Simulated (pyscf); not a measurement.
Structures and frequencies: ωB97X-D3(BJ)/def2-SVP in PySCF. MP2 and CC: frozen core, UHF for open shells. ΔMP2 is the change of the MP2 total energy from the triple- to the quadruple-zeta basis.

Task: Estimate by transition-state theory the rate constant of H₃Si–SiH₂–Cl (SMILES [SiH3][SiH2]Cl) + H• (SMILES [H]) -> •H₂Si–Cl (SMILES [SiH2]Cl) + SiH₄ (SMILES [SiH4]) (doublet surface; Si–Si broken, H–Si formed) at 600 K, with CCSD(T)/def2-TZVPP + ΔMP2(QZVPP) energies (ideal gas, 1 atm, RRHO with modes under 100 cm⁻¹ raised to 100, one conformer, R ln 2 for chiral ones without a mode under 150 cm⁻¹; no tunnelling).

Result: The electronic barrier is 1.6 kcal/mol and the thermal terms add +14.0, so ΔG‡ = 15.6 kcal/mol. With k_BT/h = 1.25e+13 s⁻¹ and RT = 1.192 kcal/mol, and a volume of 8.18e-20 cm³ per molecule at 1 atm, k = 2.1e-12 cm³ molecule⁻¹ s⁻¹. Wigner's tunnelling factor for 518i cm⁻¹ would be 1.06. A shift of 1 kcal/mol in the barrier changes k by a factor 2.3. On the product side the descent ends in an adduct with a Si–Si contact, 9.3 kcal/mol over the separated species and 5.0 kcal/mol under the saddle at ωB97X-D3(BJ)/def2-TZVP. What is counted as broken (Si–Si) persists as a longer contact in the product adduct; parting that adduct is a step of its own. This saddle turned up in a search for another step; its sides and bond changes are read from the two ends of the descent. This is the saddle that the search found; another between the same sides may lie lower. The angle at the attacked Si is 59° (front-side attack). The CCSD(T) − MP2 part came from the unnamed code, without density fitting, on the same reference.
